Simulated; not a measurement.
Input:

Input:
```yaml
crystal:
  periodic: [false, false, false]
  atoms:
    - {symbol: F, position_ang: [-0.02225252, 1.11779558, -0.29098290]}
    - {symbol: O, position_ang: [0.18529947, -0.00260891, 0.50398691]}
    - {symbol: F, position_ang: [-0.07464433, -1.11750055, -0.28329124]}
    - {symbol: H, position_ang: [-0.61032413, 0.01821598, 1.13657204]}
basis:
  gaussian:
    orbitals: cc-pVTZ
hamiltonian:
  xc: pbe
total_charge: 1
magnetization: {spin_polarized: false}
correlation: {method: rpa, electrons: outside_noble_gas}
```

Task: What final total energy does it print?

Result: -274.84470 Eh (RPA@PBE/cc-pVTZ). The basis has 104 functions.

It need not be the lowest isomer of its formula.
